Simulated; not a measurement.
```yaml
crystal:
  periodic: [true, true, true]
  atoms:
    - {symbol: C, position_ang: [-1.036669, 0.175512, -1.740094]}
    - {symbol: C, position_ang: [-0.370432, -0.319396, -0.767543]}
    - {symbol: F, position_ang: [-0.991058, -1.327539, -0.149417]}
    - {symbol: O, position_ang: [0.776255, -0.052738, -0.142671]}
    - {symbol: C, position_ang: [1.031489, -0.142240, 1.406354]}
    - {symbol: H, position_ang: [-0.587660, 1.302564, -2.341773]}
    - {symbol: H, position_ang: [-1.492466, 0.096710, -2.250419]}
    - {symbol: H, position_ang: [1.899687, 0.471359, 1.478049]}
    - {symbol: H, position_ang: [0.733248, -1.156257, 2.020555]}
    - {symbol: H, position_ang: [-0.095102, 0.686310, 1.845394]}
basis:
  gaussian: {orbitals: "6-31G*"}
hamiltonian: {xc: {name: rPW86-PBE}, dispersion: d4}
output: {forces: true}
```

```sh
$ dft run in.yaml --threads 4 --pin off --events-out ev --progress --plain --max-ram 10444MiB
```

It prints (some lines left out):

```
Error: YAML parse error: error: line 2 column 3: crystal: missing field `lattice` (a structure is typed as `lattice` and `atoms`, a molecule's as `atoms` in Å alone, or read from a run's directory, `checkpoint`)
 --> <input>:2:3
1 | crystal:
2 |   periodic: [true, true, true]
3 |   atoms:
4 |     - {symbol: C, position_ang: [-1.036669, 0.175512, -1.740094]}
```

Task: What is wrong with this run?

Result: The molecule is marked periodic without a cell. The program refused the input.
